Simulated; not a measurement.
Input file for the program: R-PBE0/def2-TZVPPD on C3H8 (SMILES CCC) with ghost functions, monomers drawn apart or pushed together. Files ending in .json are basis or fitting sets from the Basis Set Exchange.

Input:
```yaml
crystal:
  periodic: [false, false, false]
  atoms:
    - {symbol: C, position_ang: [0.63644678, -1.16344177, 4.04416281]}
    - {symbol: C, position_ang: [0.00838540, -0.01642152, 4.83136133]}
    - {symbol: C, position_ang: [-0.61902853, 1.04639475, 3.93335061]}
    - {symbol: H, position_ang: [1.07906681, -1.91223904, 4.70348166]}
    - {symbol: H, position_ang: [-0.11039112, -1.67112318, 3.42718501]}
    - {symbol: H, position_ang: [1.42887887, -0.79891257, 3.38436647]}
    - {symbol: H, position_ang: [0.76952257, 0.44605810, 5.46640408]}
    - {symbol: H, position_ang: [-0.75168093, -0.41605574, 5.50891838]}
    - {symbol: H, position_ang: [-1.06087637, 1.85476017, 4.51855691]}
    - {symbol: H, position_ang: [0.12496955, 1.48881605, 3.26627694]}
    - {symbol: H, position_ang: [-1.40806705, 0.61993027, 3.30901331]}
basis:
  gaussian:
    orbitals: def2-TZVPPD.json
    ghost_atoms:
      - {symbol: I, position_ang: [-0.07539172, -0.14268552, -0.62459203]}
      - {symbol: H, position_ang: [0.20738496, -0.56264426, 0.90847551]}
hamiltonian:
  xc: {name: PBE0}
scf: {lower_state_search: off}
```

The head of its log:

```
WARN dft: RAYON_NUM_THREADS=1 ignored (pool sized by the plan → 1); use --threads N
Functional definition: PBE0
these checks for a lower state are left out or cut short: stability, starts, cluster_reference, orbital_swaps, neighbouring_geometries, increment
integrals: 0.26 GiB planned
1384 factors; their error is unknown
mean field: 1.51 GiB planned
mean field evaluation 1: about -3230.0829 eV, gradient 6.2e1 eV
mean field evaluation 2: about -3225.8073 eV, gradient 7.2e1 eV
```

### Question
Give the final energy of this run.

### Answer
-119.0311 hartree.
